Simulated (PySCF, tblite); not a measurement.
# C4H6O2: Lewis adducts

Wanted: Lewis adducts for C4H6O2 (`C=CCOC=O`).

Computed with tblite 0.8.0 and PySCF 2.14.0 and routines of our own; the level stands in each step. Atoms count from 0.

## 1. The system as given

12 atoms, charge 0, multiplicity 1; geometry from: start built from the parent or by distance geometry.

## 2. Relaxing the molecule with GFN2-xTB

What the job is given:

```
{"job": {"kind": "relax", "xc": "GFN2-xTB", "basis": "xTB"}, "charge": 0, "multiplicity": 1}
C      1.515900     1.100400    -1.191200
C      0.587100     0.208200    -0.811000
C      0.330700    -0.160300     0.643400
O     -1.046000     0.211200     0.920800
C     -1.949500    -0.812200     0.863700
O     -1.741600    -1.968600     0.527600
H      2.096600     1.676900    -0.487000
H      1.667700     1.314600    -2.236900
H      0.036200    -0.349900    -1.539800
H      0.941000     0.417000     1.328600
H      0.514300    -1.216800     0.817800
H     -2.949900    -0.421900     1.112100
```

Command:

```sh
OMP_NUM_THREADS=1 python redox_run.py task.json out
```

This one command runs all jobs of the session in turn.

The log of the run:

```text
step      E/eV     max force
  0    -536.30114    2.388
  1    -536.39810    2.229
  2    -536.44234    0.812
  3    -536.45173    0.411
  4    -536.45726    0.217
  5    -536.46068    0.175
  6    -536.46228    0.089
  7    -536.46318    0.092
  8    -536.46380    0.071
  9    -536.46403    0.037
 10    -536.46416    0.027
 11    -536.46428    0.032
 12    -536.46442    0.034
 13    -536.46457    0.037
 14    -536.46473    0.031
 15    -536.46488    0.032
 16    -536.46498    0.027
 17    -536.46504    0.018
 18    -536.46508    0.016
 19    -536.46512    0.014
 20    -536.46514    0.014
 21    -536.46517    0.014
 22    -536.46519    0.016
 23    -536.46523    0.019
 24    -536.46527    0.023
 25    -536.46530    0.020
 26    -536.46535    0.018
 27    -536.46540    0.021
 28    -536.46547    0.026
 29    -536.46556    0.034
 30    -536.46566    0.034
 31    -536.46579    0.032
 32    -536.46593    0.033
 33    -536.46604    0.025
 34    -536.46611    0.019
 35    -536.46616    0.020
 36    -536.46623    0.026
 37    -536.46631    0.025
 38    -536.46638    0.022
 39    -536.46644    0.021
 40    -536.46649    0.021
 41    -536.46656    0.030
 42    -536.46664    0.029
 43    -536.46671    0.022
 44    -536.46675    0.021
 45    -536.46678    0.020
 46    -536.46682    0.017
 47    -536.46686    0.018
 48    -536.46688    0.014
 49    -536.46690    0.012
 50    -536.46692    0.013
 51    -536.46695    0.024
 52    -536.46700    0.025
 53    -536.46704    0.022
 54    -536.46707    0.015
 55    -536.46708    0.013
 56    -536.46709    0.015
 57    -536.46710    0.011
 58    -536.46711    0.007
```

The steps of the relaxation: (not every step is listed)

| step | energy from step 0 (eV) | largest force (eV/Å) |
| --- | --- | --- |
| 0 | 0.0000 | 2.3884 |
| 1 | -0.0970 | 2.2294 |
| 2 | -0.1412 | 0.8118 |
| 3 | -0.1506 | 0.4106 |
| 4 | -0.1561 | 0.2167 |
| 5 | -0.1595 | 0.1750 |
| 6 | -0.1611 | 0.0886 |
| 7 | -0.1620 | 0.0915 |
| 8 | -0.1627 | 0.0712 |
| 12 | -0.1633 | 0.0336 |
| 16 | -0.1638 | 0.0274 |
| 20 | -0.1640 | 0.0142 |
| 24 | -0.1641 | 0.0234 |
| 28 | -0.1643 | 0.0260 |
| 32 | -0.1648 | 0.0335 |
| 36 | -0.1651 | 0.0263 |
| 40 | -0.1653 | 0.0210 |
| 44 | -0.1656 | 0.0214 |
| 48 | -0.1657 | 0.0136 |
| 52 | -0.1659 | 0.0249 |
| 53 | -0.1659 | 0.0216 |
| 54 | -0.1659 | 0.0151 |
| 55 | -0.1659 | 0.0130 |
| 56 | -0.1659 | 0.0153 |
| 57 | -0.1660 | 0.0114 |
| 58 | -0.1660 | 0.0068 |

Close pairs (by a distance rule), those that changed most:

| bond | before (Å) | after (Å) | change (Å) |
| --- | --- | --- | --- |
| O3–C4 | 1.366 | 1.319 | -0.048 |
| C4–O5 | 1.222 | 1.195 | -0.027 |
| C0–C1 | 1.343 | 1.319 | -0.024 |
| C1–C2 | 1.522 | 1.498 | -0.024 |
| C2–O3 | 1.453 | 1.436 | -0.016 |
| C2–H10 | 1.086 | 1.098 | +0.011 |
| C1–H8 | 1.071 | 1.081 | +0.011 |
| C2–H9 | 1.084 | 1.091 | +0.007 |

The final coordinates are the input of the step that follows.

## 3. Infrared spectrum with GFN2-xTB

What the job is given:

```
{"job": {"kind": "ir", "xc": "GFN2-xTB", "basis": "xTB"}, "charge": 0, "multiplicity": 1}
C      1.515717     1.059835    -1.193857
C      0.573571     0.230419    -0.789605
C      0.307380    -0.100102     0.647001
O     -1.063903     0.153549     0.991158
C     -1.920540    -0.835090     0.824468
O     -1.682320    -1.938498     0.431429
H      2.164979     1.564352    -0.497407
H      1.684692     1.259179    -2.237672
H     -0.073780    -0.272028    -1.495244
H      0.903156     0.522488     1.316574
H      0.516630    -1.162278     0.827964
H     -2.923187    -0.483197     1.123139
```

The log of the run:

```text
mode    cm-1     km/mol
  1      34.9      1.51
  2      67.1      1.43
  3     236.2      6.61
  4     267.5     10.42
  5     400.1     16.10
  6     444.4     11.99
  7     629.0      6.32
  8     741.7     14.34
  9     893.7      4.16
 10     903.8     12.15
 11     940.8      7.42
 12     971.9     22.58
 13     974.3     12.37
 14    1021.4     31.51
 15    1132.4     49.13
 16    1157.9    173.68
 17    1220.6     28.20
 18    1267.9      2.35
 19    1307.2      5.04
 20    1352.8     32.57
 21    1403.8      0.76
 22    1419.3      3.64
 23    1717.6      6.73
 24    1789.3    507.78
 25    2825.3    102.65
 26    2911.8     10.92
 27    2987.5     14.36
 28    3074.7     14.46
 29    3104.1     18.33
 30    3136.1     31.73
ZPE 241.255  H(298)-E 261.234  G(298)-E 161.368 kJ/mol  S 334.95 J/(mol K)
```

Which atoms move in the most intense modes:

| cm⁻¹ | km/mol | atoms |
| --- | --- | --- |
| 1021 | 31.5 | H8 47 %, H6 39 % |
| 1132 | 49.1 | C2 26 %, C1 20 %, H8 10 % |
| 1158 | 173.7 | O3 33 %, C4 26 %, H9 10 % |
| 1221 | 28.2 | H10 35 %, H9 33 %, O3 16 % |
| 1353 | 32.6 | H11 85 % |
| 1789 | 507.8 | C4 60 %, O5 38 % |
| 2825 | 102.7 | H11 94 % |
| 3136 | 31.7 | H7 69 %, H6 20 % |

## 4. Geometry optimisation at PBE0-D3(BJ)/ma-def2-SVP

The job, as its differences from that of step 3:

```diff
@@ -1,2 +1,2 @@
-{"job": {"kind": "ir", "xc": "GFN2-xTB", "basis": "xTB"}, "charge": 0, "multiplicity": 1}
+{"job": {"xc": "PBE0", "basis": "ma-def2-SVP", "d3": "d3bj", "grid": 1, "kind": "geom"}, "charge": 0, "multiplicity": 1}
 C      1.515717     1.059835    -1.193857
```

The log of the run:

```text
step   0  E = -305.90019400  max force = 0.015877
step   1  E = -305.90145253  max force = 0.003971
step   2  E = -305.90154037  max force = 0.000663
step   3  E = -305.90159126  max force = 0.004487
step   4  E = -305.90163423  max force = 0.001654
step   5  E = -305.90163319  max force = 0.000325
optimisation converged
```

Run time: 37 s. Hardware: 1 thread of Arm Neoverse V1, shared host.

Relaxation path:

| step | energy from step 0 (eV) | largest force component (eV/Å) |
| --- | --- | --- |
| 0 | 0.0000 | 0.8164 |
| 1 | -0.0342 | 0.2042 |
| 2 | -0.0366 | 0.0341 |
| 3 | -0.0380 | 0.2307 |
| 4 | -0.0392 | 0.0851 |
| 5 | -0.0392 | 0.0167 |

Close pairs (by a distance rule), those that changed most:

| bond | before (Å) | after (Å) | change (Å) |
| --- | --- | --- | --- |
| C0–H6 | 1.078 | 1.095 | +0.017 |
| C0–H7 | 1.076 | 1.093 | +0.017 |
| C0–C1 | 1.319 | 1.334 | +0.015 |
| C1–H8 | 1.081 | 1.096 | +0.014 |
| O3–C4 | 1.319 | 1.328 | +0.009 |
| C2–H9 | 1.091 | 1.098 | +0.007 |
| C4–H11 | 1.104 | 1.109 | +0.005 |
| C4–O5 | 1.195 | 1.200 | +0.005 |

The final coordinates are the input of the step that follows.

| at the end point | value |
| --- | --- |
| point group (found at 0.08 Å tolerance) | C1 |
| rotational constants (GHz, main isotopes) | 9.226, 2.112, 1.892 |
| dipole moment (D) | 1.94 |

## 5. Harmonic vibrations (C4H6O2): PBE0-D3(BJ)/ma-def2-SVP

What the job is given:

```
{"job": {"xc": "PBE0", "basis": "ma-def2-SVP", "d3": "d3bj", "grid": 2, "kind": "hessian"}, "charge": 0, "multiplicity": 1}
C      1.484360     0.979398    -1.223454
C      0.584929     0.106470    -0.768095
C      0.350837    -0.154936     0.683846
O     -0.977102     0.208452     1.095537
C     -1.953321    -0.646227     0.812757
O     -1.825016    -1.691617     0.237633
H      2.094821     1.581441    -0.542414
H      1.650355     1.121517    -2.294348
H     -0.014380    -0.486992    -1.467472
H      1.017973     0.452390     1.309361
H      0.504839    -1.221738     0.913590
H     -2.916128    -0.249199     1.193654
```

The log of the run:

```text
coarse grid: 10240 points
cycle   1  E = -305.7164993515  dE =  8.273e-01  |g| = 8.023e-01  |ddm| = 3.906e+00
cycle   2  E = -305.4070070068  dE =  3.095e-01  |g| = 1.501e+00  |ddm| = 2.450e+00
cycle   3  E = -305.8336799706  dE = -4.267e-01  |g| = 2.462e-01  |ddm| = 1.844e+00
cycle   4  E = -305.8446757808  dE = -1.100e-02  |g| = 7.879e-02  |ddm| = 2.880e-01
cycle   5  E = -305.8457414737  dE = -1.066e-03  |g| = 1.776e-02  |ddm| = 7.060e-02
cycle   6  E = -305.8458146011  dE = -7.313e-05  |g| = 4.323e-03  |ddm| = 2.302e-02
cycle   7  E = -305.8458188651  dE = -4.264e-06  |g| = 1.415e-03  |ddm| = 6.074e-03
final grid: 99480 points
cycle   8  E = -305.9015964618  dE = -1.375e-05  |g| = 1.147e-02  |ddm| = 4.645e-02
cycle   9  E = -305.9015622875  dE =  3.417e-05  |g| = 1.771e-02  |ddm| = 2.470e-02
cycle  10  E = -305.9016221197  dE = -5.983e-05  |g| = 1.979e-03  |ddm| = 1.591e-02
cycle  11  E = -305.9016229050  dE = -7.853e-07  |g| = 4.166e-04  |ddm| = 2.118e-03
cycle  12  E = -305.9016229371  dE = -3.206e-08  |g| = 1.129e-04  |ddm| = 4.583e-04
cycle  13  E = -305.9016229397  dE = -2.660e-09  |g| = 3.115e-05  |ddm| = 1.553e-04
cycle  14  E = -305.9016229399  dE = -1.963e-10  |g| = 1.399e-05  |ddm| = 4.382e-05
cycle  15  E = -305.9016229400  dE = -4.889e-11  |g| = 2.813e-06  |ddm| = 1.630e-05
converged SCF energy = -305.9016229400

mode    cm-1
  1      68.2
  2      97.1
  3     238.4
  4     289.0
  5     403.6
  6     446.0
  7     659.4
  8     795.1
  9     914.9
 10     963.1
 11     979.7
 12     991.7
 13    1036.4
 14    1045.2
 15    1181.3
 16    1237.3
 17    1296.2
 18    1312.4
 19    1377.3
 20    1394.2
 21    1436.3
 22    1457.7
 23    1741.6
 24    1854.3
 25    3079.5
 26    3084.2
 27    3160.2
 28    3166.9
 29    3196.2
 30    3265.6
ZPE 252.226  H(298)-E 271.534  G(298)-E 173.119 kJ/mol  S 330.09 J/(mol K)
```

It took 5 min on 1 thread of Arm Neoverse V1, shared host; peak memory 2 GiB.

Zero-point energy 252.23 kJ/mol (xTB gave 241.25).

## 6. Optimising the geometry with GFN2-xTB

This step treats HO−, `[OH-]`.

What the job is given:

```
{"job": {"kind": "relax", "xc": "GFN2-xTB", "basis": "xTB"}, "charge": -1, "multiplicity": 1}
O      0.506400    -0.006100    -0.005300
H     -0.500900     0.008700    -0.023000
```

The log of the run:

```text
step      E/eV     max force
  0    -127.37934    1.033
  1    -127.39472    0.033
  2    -127.39473    0.004
```

Along the way:

| step | energy from step 0 (eV) | largest force (eV/Å) |
| --- | --- | --- |
| 0 | 0.0000 | 1.0333 |
| 1 | -0.0154 | 0.0330 |
| 2 | -0.0154 | 0.0040 |

The bond:

| bond | before (Å) | after (Å) | change (Å) |
| --- | --- | --- | --- |
| O0–H1 | 1.008 | 0.979 | -0.029 |

The end geometry stands in the next job.

## 7. Infrared spectrum with GFN2-xTB

What the job is given:

```
{"job": {"kind": "ir", "xc": "GFN2-xTB", "basis": "xTB"}, "charge": -1, "multiplicity": 1}
O      0.492069    -0.005908    -0.005534
H     -0.486556     0.008444    -0.022764
```

The log of the run:

```text
mode    cm-1     km/mol
  1    3396.9    247.99
ZPE 20.318  H(298)-E 28.995  G(298)-E -22.457 kJ/mol  S 172.57 J/(mol K)
```

The strongest bands and the atoms that carry them (share of the mass-weighted mode):

| cm⁻¹ | km/mol | atoms |
| --- | --- | --- |
| 3397 | 248.0 | H1 94 % |

## 8. Geometry optimisation at PBE0-D3(BJ)/ma-def2-SVP

This step treats HO−, `[OH-]`.

What the job is given:

```
{"job": {"xc": "PBE0", "basis": "ma-def2-SVP", "d3": "d3bj", "grid": 1, "kind": "geom"}, "charge": -1, "multiplicity": 1}
O      0.492069    -0.005908    -0.005534
H     -0.486556     0.008444    -0.022764
```

The log of the run:

```text
step   0  E = -75.65555322  max force = 0.013210
step   1  E = -75.65573539  max force = 0.001255
step   2  E = -75.65573891  max force = 0.000104
optimisation converged
```

Run time: 0.34 s. Hardware: 1 thread of Arm Neoverse V1, shared host.

Along the way:

| step | energy from step 0 (eV) | largest force component (eV/Å) |
| --- | --- | --- |
| 0 | 0.0000 | 0.6793 |
| 1 | -0.0050 | 0.0645 |
| 2 | -0.0051 | 0.0053 |

The bond:

| bond | before (Å) | after (Å) | change (Å) |
| --- | --- | --- | --- |
| O0–H1 | 0.979 | 0.965 | -0.014 |

The final coordinates are the input of the step that follows.

| at the end point | value |
| --- | --- |
| point group (found at 0.08 Å tolerance) | Cinfv |
| rotational constants (GHz, main isotopes) | 572.4, 572.4 |

## 9. Harmonic vibrations (HO−): PBE0-D3(BJ)/ma-def2-SVP

What the job is given:

```
{"job": {"xc": "PBE0", "basis": "ma-def2-SVP", "d3": "d3bj", "grid": 2, "kind": "hessian"}, "charge": -1, "multiplicity": 1}
O     -0.080164    -0.301277     0.352455
H      0.085667     0.303806    -0.380751
```

The log of the run:

```text
coarse grid: 1712 points
cycle   1  E = -75.4321863696  dE =  1.836e-02  |g| = 9.497e-01  |ddm| = 1.085e+00
cycle   2  E = -74.3598602102  dE =  1.072e+00  |g| = 2.290e+00  |ddm| = 2.788e+00
cycle   3  E = -75.6387766820  dE = -1.279e+00  |g| = 7.132e-02  |ddm| = 2.139e+00
cycle   4  E = -75.6403299250  dE = -1.553e-03  |g| = 1.482e-02  |ddm| = 8.976e-02
cycle   5  E = -75.6403685805  dE = -3.866e-05  |g| = 3.336e-03  |ddm| = 1.491e-02
cycle   6  E = -75.6403705754  dE = -1.995e-06  |g| = 6.823e-04  |ddm| = 1.775e-03
final grid: 16584 points
cycle   7  E = -75.6557259162  dE =  1.002e-06  |g| = 6.534e-03  |ddm| = 8.235e-03
cycle   8  E = -75.6556997314  dE =  2.618e-05  |g| = 1.316e-02  |ddm| = 1.335e-02
cycle   9  E = -75.6557344502  dE = -3.472e-05  |g| = 6.686e-05  |ddm| = 9.132e-03
cycle  10  E = -75.6557344514  dE = -1.224e-09  |g| = 1.914e-05  |ddm| = 9.229e-05
cycle  11  E = -75.6557344515  dE = -8.288e-11  |g| = 1.696e-06  |ddm| = 2.461e-05
converged SCF energy = -75.6557344515

mode    cm-1
  1    3835.8
ZPE 22.943  H(298)-E 31.619  G(298)-E -19.762 kJ/mol  S 172.33 J/(mol K)
```

Run time: 0.77 s. Hardware: 1 thread of Arm Neoverse V1, shared host.

Zero-point energy 22.94 kJ/mol (xTB gave 20.32).

## 10. Single point (C4H6O2): wB97X-D3(BJ)/ma-def2-TZVP

Geometry: PBE0-D3(BJ)/ma-def2-SVP.

What the job is given:

```
{"job": {"kind": "sp", "xc": "wB97X", "basis": "ma-def2-TZVP", "d3": "d3bj", "grid": 2}, "charge": 0, "multiplicity": 1}
C      1.484360     0.979398    -1.223454
C      0.584929     0.106470    -0.768095
C      0.350837    -0.154936     0.683846
O     -0.977102     0.208452     1.095537
C     -1.953321    -0.646227     0.812757
O     -1.825016    -1.691617     0.237633
H      2.094821     1.581441    -0.542414
H      1.650355     1.121517    -2.294348
H     -0.014380    -0.486992    -1.467472
H      1.017973     0.452390     1.309361
H      0.504839    -1.221738     0.913590
H     -2.916128    -0.249199     1.193654
```

The log of the run:

```text
coarse grid: 10240 points
cycle   1  E = -306.5260139722  dE =  1.047e+00  |g| = 9.100e-01  |ddm| = 2.547e+00
cycle   2  E = -306.4625188035  dE =  6.350e-02  |g| = 1.164e+00  |ddm| = 1.350e+00
cycle   3  E = -306.6857116617  dE = -2.232e-01  |g| = 1.214e-01  |ddm| = 7.640e-01
cycle   4  E = -306.6876937988  dE = -1.982e-03  |g| = 6.636e-02  |ddm| = 1.049e-01
cycle   5  E = -306.6884536249  dE = -7.598e-04  |g| = 9.696e-03  |ddm| = 5.312e-02
cycle   6  E = -306.6884800850  dE = -2.646e-05  |g| = 3.404e-03  |ddm| = 1.687e-02
cycle   7  E = -306.6884840988  dE = -4.014e-06  |g| = 9.199e-04  |ddm| = 6.864e-03
final grid: 99480 points
cycle   8  E = -306.6817278101  dE = -4.492e-05  |g| = 6.151e-03  |ddm| = 5.377e-02
cycle   9  E = -306.6817274435  dE =  3.666e-07  |g| = 6.406e-03  |ddm| = 7.327e-03
cycle  10  E = -306.6817337580  dE = -6.315e-06  |g| = 4.019e-04  |ddm| = 3.267e-03
cycle  11  E = -306.6817337858  dE = -2.777e-08  |g| = 2.470e-04  |ddm| = 5.294e-04
cycle  12  E = -306.6817337970  dE = -1.125e-08  |g| = 7.768e-05  |ddm| = 2.612e-04
cycle  13  E = -306.6817337983  dE = -1.287e-09  |g| = 2.615e-05  |ddm| = 7.621e-05
converged SCF energy = -306.6817337983
```

Wall time 14 s (1 thread of Arm Neoverse V1, shared host); peak memory 0.99 GiB.

## 11. Geometry optimisation with GFN2-xTB

This step treats C₄H₇O₂−, `C=CCOC[O-]`.

What the job is given:

```
{"job": {"kind": "relax", "xc": "GFN2-xTB", "basis": "xTB"}, "charge": -1, "multiplicity": 1}
C      1.500600     0.973300    -1.228700
C      0.574200     0.115100    -0.791100
C      0.368300    -0.162500     0.687000
O     -0.979600     0.223100     1.074900
C     -1.956500    -0.650100     0.824100
O     -1.836000    -1.693300     0.228900
H      2.095200     1.587300    -0.553400
H      1.661800     1.130500    -2.289300
H     -0.005400    -0.493800    -1.468700
H      1.008600     0.449700     1.314700
H      0.497900    -1.225700     0.906700
H     -2.924600    -0.255900     1.193500
H     -2.064300    -0.083200    -0.114700
```

The log of the run:

```text
step      E/eV     max force
  0    -551.68806   10.035
  1    -553.82413    5.199
  2    -554.54472    2.571
  3    -554.88809    1.424
  4    -554.97969    1.087
  5    -555.04414    0.553
  6    -555.06133    0.395
  7    -555.06855    0.298
  8    -555.07788    0.241
  9    -555.08273    0.289
 10    -555.08962    0.314
 11    -555.09385    0.207
 12    -555.09685    0.122
 13    -555.09854    0.121
 14    -555.10052    0.176
 15    -555.10310    0.178
 16    -555.10599    0.191
 17    -555.10875    0.179
 18    -555.11121    0.129
 19    -555.11339    0.146
 20    -555.11540    0.107
 21    -555.11719    0.111
 22    -555.11874    0.111
 23    -555.12007    0.109
 24    -555.12107    0.094
 25    -555.12179    0.068
 26    -555.12242    0.063
 27    -555.12307    0.080
 28    -555.12384    0.076
 29    -555.12485    0.094
 30    -555.12630    0.116
 31    -555.12857    0.191
 32    -555.13216    0.243
 33    -555.13717    0.231
 34    -555.14339    0.288
 35    -555.15115    0.299
 36    -555.15935    0.232
 37    -555.16540    0.264
 38    -555.16809    0.190
 39    -555.16913    0.285
 40    -555.17407    0.136
 41    -555.17615    0.123
 42    -555.18201    0.148
 43    -555.18679    0.169
 44    -555.19291    0.175
 45    -555.19878    0.190
 46    -555.20394    0.147
 47    -555.20669    0.126
 48    -555.20899    0.150
 49    -555.21145    0.210
 50    -555.21412    0.197
 51    -555.21637    0.108
 52    -555.21721    0.089
 53    -555.21825    0.110
 54    -555.21934    0.113
 55    -555.22037    0.095
 56    -555.22098    0.053
 57    -555.22132    0.057
 58    -555.22165    0.054
 59    -555.22212    0.063
 60    -555.22290    0.066
 61    -555.22370    0.089
 62    -555.22448    0.078
 63    -555.22505    0.061
 64    -555.22550    0.050
 65    -555.22591    0.052
 66    -555.22642    0.076
 67    -555.22706    0.072
 68    -555.22787    0.072
 69    -555.22868    0.088
 70    -555.22996    0.103
 71    -555.23175    0.142
 72    -555.23391    0.151
 73    -555.23571    0.092
 74    -555.23670    0.081
 75    -555.23723    0.103
 76    -555.23761    0.062
 77    -555.23801    0.069
 78    -555.23831    0.054
 79    -555.23849    0.030
 80    -555.23866    0.028
 81    -555.23878    0.039
 82    -555.23890    0.039
 83    -555.23902    0.034
 84    -555.23914    0.026
 85    -555.23922    0.021
 86    -555.23927    0.017
 87    -555.23930    0.012
 88    -555.23931    0.010
```

Along the way: (not every step is listed)

| step | energy from step 0 (eV) | largest force (eV/Å) |
| --- | --- | --- |
| 0 | 0.0000 | 10.0355 |
| 1 | -2.1361 | 5.1989 |
| 2 | -2.8567 | 2.5715 |
| 3 | -3.2000 | 1.4236 |
| 4 | -3.2916 | 1.0868 |
| 5 | -3.3561 | 0.5527 |
| 6 | -3.3733 | 0.3950 |
| 7 | -3.3805 | 0.2976 |
| 8 | -3.3898 | 0.2411 |
| 15 | -3.4150 | 0.1785 |
| 22 | -3.4307 | 0.1107 |
| 29 | -3.4368 | 0.0940 |
| 36 | -3.4713 | 0.2321 |
| 43 | -3.4987 | 0.1689 |
| 50 | -3.5261 | 0.1972 |
| 57 | -3.5333 | 0.0568 |
| 64 | -3.5374 | 0.0498 |
| 71 | -3.5437 | 0.1419 |
| 78 | -3.5503 | 0.0537 |
| 83 | -3.5510 | 0.0341 |
| 84 | -3.5511 | 0.0256 |
| 85 | -3.5512 | 0.0212 |
| 86 | -3.5512 | 0.0166 |
| 87 | -3.5512 | 0.0118 |
| 88 | -3.5513 | 0.0096 |

Close pairs (by a distance rule), those that changed most:

| bond | before (Å) | after (Å) | change (Å) |
| --- | --- | --- | --- |
| O3–C4 | 1.334 | 1.549 | +0.215 |
| C2–O3 | 1.455 | 1.387 | -0.067 |
| C4–O5 | 1.207 | 1.272 | +0.065 |
| C2–H10 | 1.093 | 1.128 | +0.034 |
| C1–C2 | 1.518 | 1.485 | -0.033 |
| C4–H12 | 1.102 | 1.134 | +0.032 |
| C4–H11 | 1.109 | 1.134 | +0.025 |
| C2–H9 | 1.086 | 1.105 | +0.019 |

The end geometry stands in the next job.

## 12. Harmonic vibrations with GFN2-xTB

What the job is given:

```
{"job": {"kind": "ir", "xc": "GFN2-xTB", "basis": "xTB"}, "charge": -1, "multiplicity": 1}
C      1.882393     0.893792    -1.166221
C      0.664267     0.424748    -0.937312
C      0.103189     0.091004     0.395992
O     -1.234116     0.437538     0.524250
C     -2.111113    -0.801631     0.830446
O     -1.471041    -1.898102     0.913626
H      2.576866     1.078714    -0.360700
H      2.246407     1.100645    -2.161713
H     -0.016768     0.252893    -1.761287
H      0.710765     0.542889     1.200767
H      0.104569    -1.028010     0.536472
H     -2.638048    -0.453484     1.772164
H     -2.877144    -0.726601    -0.002605
```

The log of the run:

```text
mode    cm-1     km/mol
  1      49.1      3.93
  2      86.0      4.82
  3     117.9      8.29
  4     275.7     15.70
  5     337.0     33.81
  6     450.3     37.32
  7     565.6    154.81
  8     610.4      1.27
  9     677.2     86.35
 10     833.8     16.47
 11     925.2      3.53
 12     969.4      3.99
 13    1012.5     12.53
 14    1063.7     54.08
 15    1067.3     19.40
 16    1142.3      1.71
 17    1205.7    310.83
 18    1228.6     21.67
 19    1265.0     34.91
 20    1305.4     44.15
 21    1341.6     63.96
 22    1375.6    223.19
 23    1418.8     63.55
 24    1432.4      1.62
 25    1531.7    166.18
 26    1686.1     91.22
 27    2318.9    492.34
 28    2489.0    618.40
 29    2541.8    109.11
 30    2780.1    159.92
 31    3048.8     44.09
 32    3062.1     51.64
 33    3079.8    139.26
ZPE 258.960  H(298)-E 279.937  G(298)-E 177.954 kJ/mol  S 342.05 J/(mol K)
```

The strongest bands and the atoms that carry them (share of the mass-weighted mode):

| cm⁻¹ | km/mol | atoms |
| --- | --- | --- |
| 566 | 154.8 | O3 55 %, C4 21 % |
| 1206 | 310.8 | H10 57 %, H9 14 % |
| 1376 | 223.2 | C4 30 %, O5 28 %, H10 15 %, H9 11 % |
| 1532 | 166.2 | H12 43 %, H11 43 %, C4 13 % |
| 2319 | 492.3 | H12 47 %, H11 45 % |
| 2489 | 618.4 | H11 42 %, H12 40 %, H10 16 % |
| 2780 | 159.9 | H9 94 % |
| 3080 | 139.3 | H6 69 %, H7 14 % |

(Part 1 of 3 ends here.)
